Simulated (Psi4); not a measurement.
# CH5FSi (SMILES C[SiH2]F) at B3LYP/6-311+G(d,p)

Aim: the vertical electron affinity of CH5FSi at B3LYP/6-311+G**, from 2 runs. 

The results are computed with Psi4 1.11.

1 further run of the same task is left out (it didn't finish).

## 1. The system as given

CH5FSi has 8 atoms, charge 0, and is taken as a singlet. As SMILES, `C[SiH2]F`. The coordinates come from a PBE0-D4/def2-TZVP relaxation.

Bond lengths: C1–Si2 1.853 Å, Si2–F3 1.604 Å, C1–H4 1.092 Å, C1–H5 1.094 Å, C1–H6 1.092 Å, Si2–H7 1.485 Å, Si2–H8 1.485 Å. Some angles: C1–Si2–F3 109.4°, C1–Si2–H7 111.5°, C1–Si2–H8 111.5°, F3–Si2–H7 107.3°, F3–Si2–H8 107.3°, Si2–C1–H4 111.0°, Si2–C1–H5 110.1°, Si2–C1–H6 111.1°, H7–Si2–H8 109.7°, H4–C1–H5 108.1°.

## 2. Energy and gradient at B3LYP/6-311+G(d,p)

Input file ch5fsi.dat:

```
memory 1600 MB

molecule {
  0 1
  C
  Si 1 1.853332
  F 2 1.604318 1 109.35404
  H 1 1.092336 2 111.03954 3 60.14299
  H 1 1.093703 4 108.09061 2 -120.80531
  H 1 1.092375 4 108.39584 5 -116.93274
  H 2 1.484848 3 107.27991 1 -121.11481
  H 2 1.484845 7 109.70248 3 116.21273
  symmetry c1
}

set {
  basis 6-311+G**
  puream true
  e_convergence 1e-09
  d_convergence 1e-08
  scf_type pk
  dft_radial_points 99
  dft_spherical_points 590
}

energy_value = gradient('b3lyp')
```

Run with:

```bash
$ psi4 ch5fsi.dat ch5fsi.out -n 1
```

ch5fsi.out:

```text
[...]
  Running in c1 symmetry.
[...]
  Nuclear repulsion =  115.959122124833655
[...]
  Multiplicity = 1
[...]
  Nalpha       = 17
  Nbeta        = 17
[...]
    Number of basis functions: 104
[...]
   @RKS iter   1:  -430.25844814229055   -2.72043e-01   8.51895e-03 DIIS/ADIIS
[...]
   @RKS iter  11:  -430.59082340367655   -5.11591e-13   2.06610e-09 DIIS
[...]
    Orbital Energies [Eh]
    ---------------------
    Doubly Occupied:
       1A    -66.133566     2A    -24.663522     3A    -10.166842
       4A     -5.304835     5A     -3.665813     6A     -3.661799
       7A     -3.661342     8A     -1.187508     9A     -0.718639
      10A     -0.549711    11A     -0.458583    12A     -0.452929
      13A     -0.439609    14A     -0.419086    15A     -0.413310
      16A     -0.338614    17A     -0.334406
[...]
  @RKS Final Energy:  -430.59082340367655
   => Energetics <=
    Nuclear Repulsion Energy =            115.9591221248336552
    One-Electron Energy =                -825.5796051634561081
    Two-Electron Energy =                 310.3328193592846560
    DFT Exchange-Correlation Energy =     -31.3031597243387729
    Empirical Dispersion Energy =           0.0000000000000000
    VV10 Nonlocal Energy =                  0.0000000000000000
    Total Energy =                       -430.5908234036765521
[...]
 Multipole Moments:
 ------------------------------------------------------------------------------------
     Multipole            Electronic (a.u.)      Nuclear  (a.u.)        Total (a.u.)
 ------------------------------------------------------------------------------------
 L = 1.  Multiply by 2.5417464519 to convert [e a0] to [Debye]
 Dipole X            :          0.0009324           -0.0007644            0.0001680
 Dipole Y            :         -3.7328866            4.2930627            0.5601761
 Dipole Z            :          4.2113442           -4.7318495           -0.5205053
 Magnitude           :                                                    0.7646719
[...]
  -Total Gradient:
     Atom            X                  Y                   Z
    ------   -----------------  -----------------  -----------------
       1       -0.000037283882     0.000389113436     0.002697338738
       2        0.000021604563    -0.019551994962     0.001543318897
       3       -0.000013306346     0.018540149488    -0.006597170107
       4        0.000271977249     0.000129585411     0.000731719901
       5       -0.000002933133    -0.000471885426     0.000660546015
       6       -0.000240411403     0.000125316651     0.000715152324
       7        0.000372190910     0.000441156993     0.000122794525
       8       -0.000371839644     0.000439777167     0.000112105526
[...]
```

Wall time 18 s (1 thread of Intel Xeon 6975P-C (Granite Rapids), shared host); peak memory 0.67 GiB.

## 3. The doublet anion: the energy at UB3LYP/6-311+G(d,p)

Input file ch5fsi.dat:

```
memory 1600 MB

molecule m {
  -1 2
  C     -0.521400     0.700300    -0.437000
  Si     0.448400    -0.642000     0.395200
  F      1.946500    -0.649600    -0.178800
  H     -0.562400     0.542500    -1.517100
  H     -1.546700     0.713200    -0.056500
  H     -0.077200     1.680300    -0.248400
  H      0.538700    -0.420800     1.860700
  H     -0.133700    -1.981200     0.126000
  symmetry c1
  no_reorient
  no_com
}

set basis 6-311+G**
set reference uks
set puream true
set e_convergence 1e-09
set d_convergence 1e-08
set scf_type pk
set dft_radial_points 99
set dft_spherical_points 590
set maxiter 200

e_tot, wfn = energy('b3lyp', return_wfn=True)
```

Run with:

```bash
$ psi4 -n 1 ch5fsi.dat ch5fsi.out
```

ch5fsi.out:

```text
[...]
  Running in c1 symmetry.
[...]
  Nuclear repulsion =  115.959115419017664
[...]
  Multiplicity = 2
[...]
  Nalpha       = 18
  Nbeta        = 17
[...]
    Number of basis functions: 104
[...]
   @UKS iter   1:  -430.04747837344303   -6.10779e-02   9.49055e-03 ADIIS/DIIS
[...]
   @UKS iter  20:  -430.55519448909530   -1.43245e-11   5.44343e-09 DIIS
[...]
   @S^2 Observed:                7.501340945E-01
[...]
    Orbital Energies [Eh]
    ---------------------
    Alpha Occupied:
       1A    -65.984225     2A    -24.526212     3A    -10.006311
       4A     -5.155636     5A     -3.516836     6A     -3.512716
       7A     -3.511784     8A     -1.051179     9A     -0.561376
      10A     -0.408346    11A     -0.317377    12A     -0.313588
      13A     -0.298990    14A     -0.264935    15A     -0.256759
      16A     -0.192930    17A     -0.183625    18A      0.078882
    Alpha Virtual:
      19A      0.113864    20A      0.124248    21A      0.127030
      22A      0.157540    23A      0.168620    24A      0.177540
      25A      0.197531    26A      0.216338    27A      0.226631
[...]
  @UKS Final Energy:  -430.55519448909530
   => Energetics <=
    Nuclear Repulsion Energy =            115.9591154190176638
    One-Electron Energy =                -830.5558648636178987
    Two-Electron Energy =                 315.4299159495358253
    DFT Exchange-Correlation Energy =     -31.3883609940308332
    Empirical Dispersion Energy =           0.0000000000000000
    VV10 Nonlocal Energy =                  0.0000000000000000
    Total Energy =                       -430.5551944890952996
[...]
 Multipole Moments:
 ------------------------------------------------------------------------------------
     Multipole            Electronic (a.u.)      Nuclear  (a.u.)        Total (a.u.)
 ------------------------------------------------------------------------------------
 L = 1.  Multiply by 2.5417464519 to convert [e a0] to [Debye]
 Dipole X            :        -34.7314105           35.6901235            0.9587130
 Dipole Y            :         18.7307620          -19.0835883           -0.3528262
 Dipole Z            :         -2.8088971            2.7709054           -0.0379917
 Magnitude           :                                                    1.0222820
[...]
```

It took 33 s on 1 thread of Intel Xeon 6975P-C (Granite Rapids), shared host; peak memory 0.68 GiB.

## 4. What came out

Level: B3LYP/6-311+G**.

```
                                         quantity          value
                     singlet CH5FSi: total energy  -430.59082 Eh
                    singlet CH5FSi: dipole moment         1.94 D
                      singlet CH5FSi: HOMO energy       -9.10 eV
                      singlet CH5FSi: LUMO energy       -0.13 eV
                    singlet CH5FSi: HOMO–LUMO gap        8.97 eV
         singlet CH5FSi: largest force on an atom     1.012 eV/Å
                      doublet anion: total energy  -430.55519 Eh
doublet anion: HOMO energy (highest over α and β)        2.15 eV
 doublet anion: LUMO energy (lowest over α and β)        3.10 eV
                              doublet anion: ⟨S²⟩          0.750
vertical electron affinity (to the doublet anion)      -0.970 eV
```

**Reading.** The anion lies 0.97 eV (22.4 kcal/mol) above the neutral: the electron isn't bound at this level, and such a value depends on the basis. The largest force (singlet CH5FSi) is 1.01 eV/Å: the shape isn't a stationary point for this species at this level. The HOMO (doublet anion) lies at positive energy, 2.15 eV; only total energies tell whether the electron is bound.
